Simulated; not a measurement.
Ligand exchange through a proton shuttle

Start structure (AlN2H9, singlet), relaxed at PBE0-D4/def2-TZVP:

```xyz
12
angstrom
Al -0.9217 -0.6922 -1.3708
H 0.3855 0.1673 -1.7784
H -0.7979 -2.2767 -1.5889
H -2.3304 0.0005 -1.7014
H -0.0361 0.0222 0.9375
N -0.8578 -0.5485 0.6611
H 1.5210 1.0153 -0.2175
N 1.5465 1.0872 0.7977
H -0.7779 -1.4622 1.0934
H -1.6950 -0.1083 1.0263
H 2.4396 0.7238 1.1071
H 1.5241 2.0717 1.0340
```

The step: AlH₃ + NH₃ + NH₃ → AlNH₄ ([NH2][AlH2]) + NH₃ + H₂; bonds formed: H2–H7, H5–N8; dative contacts that become bonds: Al1–N6; bonds broken: Al1–H2, H5–N6, H7–N8. Basis: def2-TZVPP and def2-QZVPP; cores frozen in the correlated methods. Extrapolation: Hartree–Fock as exp(−7.88 √X), correlation as X^−2.97. Energies below are by CCSD(T) at an estimated basis limit (MP2 extrapolated from triple and quadruple zeta, plus CCSD(T) − MP2 in triple zeta).

**Question.** What are the electronic barrier and the energy of the step, from the start structure to the end structure? (To be estimated.)

**Answer.** Computed: Barrier 112.1 kJ/mol; step energy 66.4 kJ/mol (uphill); reverse barrier, their difference, 45.7 kJ/mol. Barrier and step energy count from the start structure, the reverse barrier from the end structure.

The saddle point: One imaginary mode of 758i cm⁻¹.
| pair | start (Å) | saddle (Å) | end (Å) |
| --- | --- | --- | --- |
| Al1–N6 | 2.04 | 1.87 | 1.79 |
| H2–H7 | 2.11 | 1.01 | 0.77 |
| H5–N8 | 1.91 | 1.05 | 1.02 |
| Al1–H2 | 1.62 | 1.77 | 2.20 |
| H5–N6 | 1.04 | 1.85 | 2.30 |
| H7–N8 | 1.02 | 1.32 | 2.19 |

Zero-point energy (harmonic, PBE0-D4): ZPE is 253.1 kJ/mol at the start and 240.2 kJ/mol at the saddle, so the barrier goes from 112.1 to 99.3 kJ/mol.

T1 diagnostic: at most 0.010. The start structure is not quite a true minimum (one mode of 64i cm⁻¹). The end structure is not quite a true minimum (one mode of 36i cm⁻¹).

The step is the kind of exchange with an N–H group that builds nitride films in atomic layer and chemical vapour deposition.

Labels in which every atom is bracketed show which atoms are joined, not bond orders.

For scale, one of the runs: CCSD(T)/def2-TZVPP, 230 basis functions (an equivalent command: `dft run in.yaml --threads 4`). Time: 56 s of wall clock on 4 CPU threads; the host was shared. Peak host memory: 3.9 GiB.
